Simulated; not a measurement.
## How far a parabola holds: energy against volume of cubic perovskite KNbO₃ (cubic high-temperature phase)

We consider cubic perovskite KNbO₃ (cubic high-temperature phase), described by r²SCAN (PAW). Run with plane-wave cutoff 560 eV, 8×8×8 k mesh, Fermi–Dirac smearing 0.01 eV, no spin polarisation, scalar-relativistic PAW data made under PBE. The cell has no free parameter but its volume, all volumes share cutoff and mesh, and the runs aren't spin-polarised. Energies are free energies at the run's smearing, counted from the lowest row; static lattice.

```csv
V (Å³/atom),E (meV/atom)
11.998,?
12.253,13.40
12.509,3.23
12.764,0.00
13.019,3.00
13.274,11.56
```

The 5 complete rows are fitted with a parabola, E against V. With u = V - 12.8, the rows have u = -0.5470, -0.2910, -0.0360, 0.2190, 0.4740. Least squares gives E = 0.009 + 1.954·u + 47.884·u². Residuals (row less fit): 0.133, -0.265, -0.001, 0.267, -0.134; standard error 0.297 (degrees of freedom: 2). The fitted curve has its minimum at V = 12.8, where E = -0.01. Its curvature is d²E/dV² = 2 × 47.884 meV/Å⁶, so B = V0·d²E/dV² × 0.1602 = 196 GPa.

**Question.** Estimate the missing E (V = 11.998); what did the run itself give?

**Answer.** u = -0.8020, so E = 0.009 + 1.954 × (-0.8020) + 47.884 × (-0.8020)² = 29.241 meV/atom. The calculation gives 31.32 meV/atom, 2.079 meV/atom above the prediction (6.6 % of the range of E once this row is counted in). The row lies outside the fitted rows, so this is an extrapolation. From the scatter of the fitted rows alone, a prediction at this place has a standard error of 0.703 meV/atom, so the miss is 3.0 times that.

The residuals are curvature that a parabola lacks, not noise. A solid that stiffens under compression and softens on expansion lies above the parabola at the compressed end and under it at the expanded end, as this row does. A third-order Birch-Murnaghan fit to the whole scan has B0 = 195 GPa. Only scans are tabulated whose curvature falls smoothly with volume, and where the parabola meets the shown rows within 5 % of their range and misses the end by 0.1 meV or more.

Note: the atoms are held at their ideal cubic sites at every volume. KNbO₃ is ferroelectric at low temperature, so this cell is a saddle point above a distorted one.
